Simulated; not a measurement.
We consider 1T (CdI2-type) PbI₂, described by r²SCAN+rVV10 (plane waves, PAW).

Run with plane-wave cutoff 600 eV, 12×12×6 k mesh (along the axes of the cell as run), finite displacements, scalar-relativistic PAW data made under PBE.

Computed at the level's own relaxed cell.

Harmonic phonon frequencies (cm⁻¹; i marks an imaginary mode; at Γ without the LO shift):

```tsv
q point	frequencies
Γ	0 0 0 59 59 78 78 96 114
M	29 32 47 61 63 73 84 88 111
A	15 15 29 64 64 75 75 89 127
```

No imaginary mode appears at these points.
